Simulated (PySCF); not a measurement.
**Structure from NMR data**

Molecular formula: C$_{4}$H$_{5}$F. Simulated spectra:

1H NMR (400 MHz, computed): δ 6.29 (m, 1H), 6.02 (m, 1H), 4.63 (m, 1H), 1.51 (m, 1H), 1.40 (m, 1H).

13C{1H} NMR (computed): δ 139.9 (C), 118.7 (CH2, d, J = 1.8 Hz), 67.0 (CH, d, J = 302.2 Hz), 14.3 (CH2, d, J = 13.0 Hz).

[PySCF 2.14: σ from GIAO-PBE0/pcSseg-1; J: B3LYP/pcJ-1 (spin–dipole term only in couplings to heteroatoms); geometry: PBE0-D3(BJ)/def2-SVP; in vacuum; one conformer; non-relativistic Hamiltonian]

Scale: TMS for 1H (σ = 31.27 ppm) and 13C (σ = 184.41 ppm) (reference shieldings calculated alike).

Which of these isomers gave the spectra?
A. C[C@@H]1C=C1F
B. C=C1C[C@@H]1F
C. FC1=CCC1

Results:

B. 

- The formula gives 2 degrees of unsaturation (1 ring in the answer).
- 4 carbon signals for 4 carbons: no two carbons are equivalent.
- Carbon types of the structure: 1 × C, 1 × CH, 2 × CH2, which accounts for all hydrogens.
- δC 139.9: fully substituted alkene carbon; as expected for a trigonal carbon in a double bond.
- δC 118.7: terminal =CH2 carbon; the olefinic region.
- δC 67.0, 14.3: three-membered-ring carbon.
- δH 6.29, 6.02: hydrogen on a terminal =CH2 carbon; attached to an sp2 carbon and in the plane of the double bond.
- δH 4.63, 1.51, 1.40: hydrogen on a three-membered-ring carbon.

The others: C[C@@H]1C=C1F would give 3 signals for carbon-bound and other non-exchanging H, not 5; FC1=CCC1 would give 3 signals for carbon-bound and other non-exchanging H, not 5.

Common functionals overestimate the size of one-bond C–F couplings by tens of Hz; these are unscaled. Splittings below 1 Hz are ignored in the labels, and close J values are merged. Unscaled 3J(H,H) at this level run about 10 % above measured values. Shifts are as computed. Against solution values, carbons near 30 ppm lie about +2 ppm off and those near 130 ppm about +5 ppm. Of 1211 compounds with measured shifts, 218 miss one by over three times the rms of a fit or turn the order of signals round; such compounds aren't used in these exercises.

Wall time of the runs with 10 atoms in the input: PBE0/pcSseg-1 NMR shielding (3 runs), 5.3 to 9.9 s each; B3LYP/pcJ-1 indirect spin-spin coupling, 16 s. They ran on one thread (processor not recorded). This isn't a like-for-like benchmark.
